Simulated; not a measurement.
BSiGeH, triplet in cc-pVDZ: errors against UCCSDT(Q)

Geometry: that of the BSiGeH, singlet, kept fixed.

```json
{"atom": "B", "x (Å)": "0.0000", "y (Å)": "1.2788", "z (Å)": "1.1420"}
{"atom": "Ge", "x (Å)": "0.0000", "y (Å)": "-0.0284", "z (Å)": "-0.7503"}
{"atom": "Si", "x (Å)": "0.0000", "y (Å)": "-0.5071", "z (Å)": "1.4650"}
{"atom": "H", "x (Å)": "0.0000", "y (Å)": "2.4579", "z (Å)": "1.0044"}
```

Basis cc-pVDZ. Only valence electrons are correlated (noble-gas cores and the filled d shells of p-block atoms frozen), which leaves 12 electrons in 44 orbitals. R marks a restricted (for open shells ROHF) determinant, U an unrestricted one. No spin–orbit coupling is included, and no scalar relativity.

Full CI isn't at hand for all of this; UCCSDT(Q) serves as the reference, and is uncertain by about the last step of the cluster series.

Unrestricted rows (U) aren't spin-pure: their determinants' ⟨S²⟩ exceeds S(S+1) by up to 0.13, so they mix in states of higher spin.

```
UHF ⟨S²⟩                          : 2.130
T1 diagnostic (RCCSD)             : 0.0328
largest doubles amplitude (RCCSD) : 0.094
T1 diagnostic (UCCSD)             : 0.0407
```

Problem. From what is known of these methods and the diagnostics, rank them by the size of their error in total energy against UCCSDT(Q) in cc-pVDZ, smallest first (an estimate: the text doesn't fix the numbers).
A. UCCSD(T)
B. UHF
C. UMP2
D. UCCSDT
E. UCCSD

Solution. D (4.3 kJ/mol), A (8.9 kJ/mol), E (50.2 kJ/mol), C (138.1 kJ/mol), B (733.9 kJ/mol).

All errors are against UCCSDT(Q) in cc-pVDZ. Within each family the higher level lies nearer, as is usual though not guaranteed.

Run times: 92 timed runs behind this (inputs of 4 atoms) took 1.7 s to 2.5 min of wall time each (median 12 s), on one thread of Arm Neoverse V2. Of these: CCSD(T)/cc-pVDZ (9 runs), 3.3 to 68 s each; CCSDT(Q)/cc-pVDZ (10 runs), 14 s to 2.5 min each. Launch command: `dft run in.yaml --threads 1 --pin off --events-out ev --progress --plain --max-ram 2393MiB`. This isn't a like-for-like benchmark. The hosts were shared with other jobs. The program was a development build.
